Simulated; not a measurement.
Input file:

```yaml
crystal:
  periodic: [false, false, false]
  atoms:
    - {symbol: C, position_ang: [0.023026, 0.012154, 0.002804]}
    - {symbol: H, position_ang: [0.486188, 0.650539, 0.643619]}
    - {symbol: H, position_ang: [-0.696809, -0.638628, 0.635167]}
    - {symbol: H, position_ang: [-0.608714, 0.561000, -0.608066]}
    - {symbol: H, position_ang: [0.544960, -0.717743, -0.704127]}
basis:
  gaussian: {orbitals: 6-31G, fitting: {mean_field: def2-universal-jkfit}}
magnetization: {spin_polarized: false}
correlation: {method: mp2, electrons: outside_noble_gas}
```

```sh
$ dft run in.yaml --threads 1 --pin off --events-out ev --progress --plain --max-ram 2393MiB
```

Q: Roughly how long does this take on 1 thread of INTEL XEON PLATINUM 8581C, shared host, and how much host memory?

A: 0.06 s wall and 0.08 GiB.

```
147 factors; integrals over basis functions are off by at most 5.8e-2 eV
mean field evaluation 1: about -1092.2057 eV, gradient 1.6e1 eV
mean field evaluation 2: about -1092.8195 eV, gradient 5.4e0 eV
mean field evaluation 4: about -1092.8978 eV, gradient 9.8e-2 eV
mean field -1092.89785214 eV, -40.1632552733 hartree, gradient 1.9e-6 eV, S^2 0.000000; 0 other end points of the search recorded, 0 dependent functions left out
1 core orbitals not correlated: weight in the atoms' cores, before any rotation towards them, 1.000 or more for the frozen orbitals, at most 0.000 for the correlated occupied ones
reference -1092.89785214 eV, -40.1632552733 hartree; 4, 4 occupied and 12, 12 virtual orbitals, 147 factors
second order -2.68670330 eV of doubles, -0.00000000 eV of singles
Total energy: -1095.58455543 eV, -40.2619897983 hartree
```

Hardware: one thread of Intel Xeon Platinum 8581C. The machine was shared with other jobs. The program was a development build.
